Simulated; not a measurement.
Program: an electronic-structure code.

Input:

```yaml
crystal:
  periodic: [false, false, false]
  atoms:
    - { symbol: C, position_ang: [-0.00568, -0.02502, -0.00572] }
    - { symbol: "N", position_ang: [0.25004, 1.05289, 0.25316] }
    - { symbol: H, position_ang: [-0.24436, -1.02787, -0.24745] }
magnetization:
  spin_polarized: true
basis:
  gaussian: { orbitals: "6-31G" }
hamiltonian:
  xc: hf
neb:
  order_check: false
  images: 7
  f_tol: 0.05
  max_iterations: 8
  final_atoms:
    - { symbol: C, position_ang: [-0.00568, -0.02502, -0.00572] }
    - { symbol: "N", position_ang: [0.25004, 1.05289, 0.25316] }
    - { symbol: H, position_ang: [0.48348, 2.03842, 0.48944] }
  initial_path: idpp
  optimiser: quickmin
```

Run as:

```bash
$ dft run input.yaml --threads 1 --pin off --max-ram 2048MiB --backend cpu --events-out ev --progress --plain --runs-dir out
```

Q: Does this input run?

A: The input was rejected before any iteration.

```
Error: YAML parse error: error: line 23 column 14: unknown variant `quickmin`, expected one of quadratic_models, fire, lbfgs
  --> <input>:23:14
   |
21 |     - { symbol: H, position_ang: [0.48348, 2.03842, 0.48944] }
22 |   initial_path: idpp
23 |   optimiser: quickmin
   |              ^ unknown variant `quickmin`, expected one of quadratic_models, fire, lbfgs
```

Cost: the run behind this (3 atoms in its input) lasted 0.04 s of wall time on one thread of Intel Xeon at 2.5 GHz (Skylake/Cascade Lake). The host was shared with other jobs. The program was a development build.
